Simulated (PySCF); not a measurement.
Molecule: SMILES C=C(C)C[S-], [C₄H₇S]-.

Numbering as in the mapped SMILES `[CH2:1]=[C:2]([CH3:3])[CH2:4][S-:5]`; H(Xn) means a hydrogen on atom n. Ha(C1) is cis to C3; Hb(C1) is trans to C3.

Geometry PBE0-D3(BJ)/def2-SVP throughout; GIAO in PySCF 2.14, gas phase, one conformer, non-relativistic; equivalent atoms averaged; functional PBE0.

Q: How do the absolute shieldings σ depend on the basis set? (ppm; last column core-seconds on shared hosts with different chips, so compare them loosely)

A: 
```tsv
basis set	functions	C2	C1	C4	C3	S5	Hb(C1)	Ha(C1)	H(C3)	H(C4)	core-s
STO-3G	36	107.0	152.1	188.3	208.6	232.0	29.44	29.96	31.57	32.53	2.8
6-31G	63	41.4	104.1	155.9	174.7	644.6	28.28	28.70	30.57	29.74	4.8
pcSseg-0	63	22.9	87.6	144.9	164.7	610.9	28.52	29.05	30.82	30.33	4.4
6-31G*	88	39.4	101.3	151.2	170.5	646.3	27.95	28.39	30.07	29.10	6.5
def2-SVP	109	31.6	101.7	146.8	169.5	646.9	27.30	27.90	29.25	28.32	7.9
cc-pVDZ	109	32.6	103.4	148.8	171.9	639.0	27.10	27.64	29.16	28.21	9.1
pcSseg-1	127	10.8	87.0	135.7	159.4	581.3	26.91	27.48	29.04	28.01	11
aug-cc-pVDZ	182	25.8	102.9	148.0	171.4	603.9	26.79	27.33	28.80	27.78	19
6-311+G(2d,p)	185	11.1	90.6	138.3	162.1	551.6	27.04	27.57	28.99	27.89	17
def2-TZVP	203	9.9	91.0	138.1	162.0	567.9	27.10	27.62	29.00	28.07	20
cc-pVTZ	252	13.2	91.6	138.9	162.6	607.7	26.92	27.45	28.82	27.92	28
IGLO-III	254	1.8	86.3	133.2	158.5	563.3	26.96	27.56	28.79	27.69	29
pcSseg-2	285	1.6	84.5	133.6	158.3	561.8	26.78	27.34	28.71	27.70	26
```

Q: Which nucleus moves most, in ppm?

A: S5 (sulfur bonded to C): from 232.0 ppm with STO-3G to 646.9 ppm with def2-SVP. The smallest spread is 2.63 ppm, at Ha(C1). Proton shifts span only some 12 ppm, so a few tenths of a ppm matter as much there as several ppm in carbon.

Q: Taking the largest basis, pcSseg-2 (285 functions), as the yardstick, rank the others by their worst heavy-atom deviation.

A: IGLO-III 1.8 ppm (254 functions), def2-TZVP 8.3 ppm (203 functions), 6-311+G(2d,p) 10.1 ppm (185 functions), pcSseg-1 19.5 ppm (127 functions), aug-cc-pVDZ 42.1 ppm (182 functions), cc-pVTZ 45.9 ppm (252 functions), pcSseg-0 49.1 ppm (63 functions), cc-pVDZ 77.2 ppm (109 functions), 6-31G 82.8 ppm (63 functions), 6-31G* 84.5 ppm (88 functions), def2-SVP 85.1 ppm (109 functions), STO-3G 329.8 ppm (36 functions).

A small basis that lands close on one nucleus may do so by chance; judge by the trend and by all nuclei.
